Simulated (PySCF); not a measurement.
Identify the unknown among the candidates.

- NMR, other nuclei: isotropic shieldings of nuclei other than C and H, by class: 275 (1 O), 198 (1 S) ppm [GIAO PBE0/pcSseg-1]
- Rotational structure: rotational constants A, B, C: 6.905, 6.742, 4.154 GHz [GFN2-xTB]
- 13C NMR: chemical shifts (computed TMS as zero) by class: 47.9 (2 C) ppm [GIAO PBE0/pcSseg-1]
- Dipole: 3.77 D [PBE0/pcSseg-1]
- 1H NMR: chemical shifts (computed TMS as zero) by class: 2.25 (6 H) ppm [GIAO PBE0/pcSseg-1]

The electronic properties come from PySCF, for the isolated species, density fitting. Levels stand in brackets. Isolated species at its GFN2-xTB geometry, gas phase. Each NMR value is the plain mean over a class of atoms that symmetry, rotation or inversion makes alike.

Task: Which candidate is it?
A. `CS(C)=O` (C2H6OS)
B. `CCS` (C2H6S)
C. `c1ccsc1` (C4H4S)
D. `C=COCC` (C4H8O)

Result: A. It is `CS(C)=O`. Numbering: `[CH3:1][S:2]([CH3:3])=[O:4]`. 2 carbons fall into 1 class: S-methyl carbon [C1/C3] (47.9 ppm, 2 C). All hydrogens form one class (2.25 ppm): methyl hydrogen. The other shieldings belong to: 275 ppm, sulfinyl oxygen [O4]; 198 ppm, sulfinyl sulfur [S2]. The optimised geometry has point group Cs and is an asymmetric top.

The others, at the same levels:
- `CCS` (ethanethiol) fails: it has 2 carbon classes against 1; its computed 13C shifts are 27.0 (1 C), 23.8 (1 C) ppm, 1H shifts are 2.47 (2 H), 1.38 (1 H), 1.33 (3 H) ppm and rotational constant A is 28.517 GHz (against 6.905 GHz).
- `c1ccsc1` fails: it has 4 hydrogens where the 1H data count 6; its computed 13C shifts are 133.8 (2 C), 130.8 (2 C) ppm, 1H shifts are 7.27 (2 H), 7.22 (2 H) ppm and rotational constant A is 8.185 GHz (against 6.905 GHz).
- `C=COCC` fails: it has 8 hydrogens where the 1H data count 6; its computed 13C shifts are 160.2 (1 C), 86.7 (1 C), 64.5 (1 C), 17.1 (1 C) ppm, 1H shifts are 6.77 (1 H), 4.12 (1 H), 4.02 (1 H), 3.71 (2 H), 1.40 (3 H) ppm and rotational constant A is 16.875 GHz (against 6.905 GHz).

Each candidate is one conformer, not necessarily the lowest. The conformers computed, where there is a choice (atom-mapped SMILES and torsion angles):
- `[CH3:1][CH2:2][SH:3]`: H–S3–C2–C1 -60°
- `[CH2:1]=[CH:2][O:3][CH2:4][CH3:5]`: C1–C2–O3–C4 0°, C2–O3–C4–C5 180°

Cost: 4 timed runs behind this (PBE0/pcSseg-1 NMR shielding; inputs of 9 to 13 atoms) took 3.4 to 8.9 s of wall time each, on one thread of Intel Xeon at 2.3 GHz (where recorded). Some hosts were shared with other jobs.
